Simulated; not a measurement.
Input file:

```yaml
crystal:
  periodic: [false, false, false]
  atoms:
    - {symbol: Ga, position_ang: [0.000000, -0.048088, 0.603452]}
    - {symbol: B, position_ang: [0.000000, -0.041715, -2.455252]}
    - {symbol: N, position_ang: [0.000000, 0.180136, -1.217037]}
    - {symbol: H, position_ang: [0.000000, 1.270639, 1.504012]}
basis:
  gaussian: {orbitals: cc-pVDZ}
magnetization: {spin_polarized: true, initial_magnetization: 4}
correlation: {method: mp2, electrons: valence}
```

```sh
$ dft run in.yaml --threads 1 --pin off --events-out ev --progress --plain --max-ram 2393MiB
```

(1) Roughly how long does this take on 1 thread of AMD EPYC 7B13, shared host, and how much host memory?

```
635 factors; integrals over basis functions are off by at most 1.2e-3 eV
mean field evaluation 1: about -54493.8536 eV, gradient 1.4e1 eV
mean field evaluation 2: about -54493.9357 eV, gradient 1.4e1 eV
mean field evaluation 4: about -54496.2551 eV, gradient 3.5e0 eV
mean field evaluation 8: about -54496.6090 eV, gradient 7.0e-1 eV
mean field evaluation 16: about -54496.6927 eV, gradient 2.2e-2 eV
mean field evaluation 32: about -54496.4234 eV, gradient 4.0e-3 eV
mean field evaluation 64: about -54496.5870 eV, gradient 1.6e0 eV
mean field evaluation 96: about -54496.5537 eV, gradient 4.0e0 eV
mean field evaluation 128: about -54496.4224 eV, gradient 2.7e-1 eV
mean field evaluation 160: about -54496.5342 eV, gradient 1.6e-6 eV
mean field evaluation 192: about -54496.6928 eV, gradient 2.1e-3 eV
mean field -54496.69282165 eV, -2002.7165220104 hartree, gradient 3.9e-6 eV, S^2 6.015702; 17 other end points of the search recorded, 0 dependent functions left out
11 core orbitals not correlated: weight in the atoms' cores, before any rotation towards them, 1.000 or more for the frozen orbitals, at most 0.000 for the correlated occupied ones
reference -54496.69282165 eV, -2002.7165220104 hartree; 13, 9 occupied and 36, 40 virtual orbitals, 635 factors
second order -6.20647085 eV of doubles, -0.00000000 eV of singles
Total energy: -54502.89929249 eV, -2002.9446056071 hartree
```

## Answers

(1) 7 s wall and 0.19 GiB.
